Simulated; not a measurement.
Geometry optimisation, RKS B3LYP-D4/def2-SVP.

Input:

```yaml
crystal:
  periodic: [false, false, false]
  atoms:
    - { symbol: C, position_ang: [-1.082, 0.7445, -1.4561] }
    - { symbol: C, position_ang: [-0.2648, 0.4513, -0.7107] }
    - { symbol: C, position_ang: [0.7657, 0.0455, 0.2024] }
    - { symbol: "N", position_ang: [0.332, -0.8437, 1.2228] }
    - { symbol: H, position_ang: [-1.8991, 1.0803, -2.1587] }
    - { symbol: H, position_ang: [1.6033, -0.4472, -0.3266] }
    - { symbol: H, position_ang: [1.2628, 0.9213, 0.7113] }
    - { symbol: H, position_ang: [0.87991, -1.7101, 1.11291] }
    - { symbol: H, position_ang: [0.69477, -0.4513, 2.1804] }
basis:
  gaussian: { orbitals: def2-SVP }
hamiltonian:
  xc: b3lyp
  dispersion: d4
relax:
  f_tol: 0.015
  max_steps: 40
```

Command:

```bash
$ dft run input.yaml --threads 1 --pin off --max-ram 2048MiB --backend cpu --events-out ev --progress --plain --runs-dir out
```

Q: Where does it end, and by what steps?

A: The forces met the threshold. After 12 steps the energy has fallen by 0.717 eV; H8 moved furthest, 0.79 Å.

```csv
step,energy less start (eV),largest force component (eV/Å),accepted
0,0.0000,7.626,yes
1,-0.5905,1.088,yes
2,-0.6203,0.346,yes
3,-0.6277,0.090,yes
4,-0.6366,0.429,yes
5,-0.6733,0.238,yes
6,-0.7032,0.215,yes
7,-0.7148,0.128,yes
8,-0.7079,0.821,no
9,-0.7161,0.040,yes
10,-0.7166,0.049,yes
11,-0.7168,0.023,yes
12,-0.7168,0.003,yes
```

```xyz
9
Properties=species:S:1:pos:R:3
C -1.088 0.644 -1.484
C -0.213 0.442 -0.672
C 0.858 0.163 0.289
N 0.399 -0.699 1.378
H -1.868 0.835 -2.197
H 1.728 -0.230 -0.283
H 1.195 1.121 0.723
H 0.109 -1.603 1.005
H 1.173 -0.882 2.018
```

Whether the end is a true minimum wasn't checked by a vibrational analysis.

Run time: 40 s on 1 CPU thread of a shared host.
